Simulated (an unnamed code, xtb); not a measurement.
One start relaxed at several levels (xtb for GFN2-xTB, else the unnamed code in def2-TZVP; correlated levels with the program's default frozen cores; the unnamed code runs unrestricted): CH3O (intended: SMILES C[O]), bond C1-O2 stretched by 0.5 A.

```xyz
5

C      0.0294    -0.0800     0.0831
O      0.1293     1.1164    -1.2745
H      0.4379     0.3056     1.0409
H     -1.0461    -0.2665     0.3143
H      0.4495    -1.0756    -0.1638
```
Charge 0, spin multiplicity 2.

Bonds are judged by distance (1.2 times the sum of covalent radii, 1.32 for bridging hydrogen, 1.5 where pieces are held stiffly; atoms across a flat four-ring of two O, N, S or halogen bridges, and doubly bridged s-block atoms, are not joined).

The multiplicity alone is fixed; the levels may sit in different spatial states.

```tsv
level	first stationary point	lowering from it (kcal/mol)	final structure	point group	C–O bonds (Å)	C–H bonds (Å)	lowest mode (cm⁻¹)	rough cost (core-s, shared machine)
GFN2-xTB	minimum	0.0	same bonds	Cs	1.312	1.104 to 1.115	459	-
HF	minimum	0.0	same bonds	Cs	1.378	1.085 to 1.088	811	10
MP2	minimum	0.0	same bonds	Cs	1.375	1.094 to 1.100	810	40
CCSD(T)	minimum	0.0	same bonds	Cs	1.377	1.098 to 1.106	775	2000
```

GFN2-xTB: This xTB method has no spin polarisation; the multiplicity only sets the occupations.
HF: At the end point <S²> = 0.76.
MP2, CCSD(T): At the end point <S²> of the reference = 0.76.
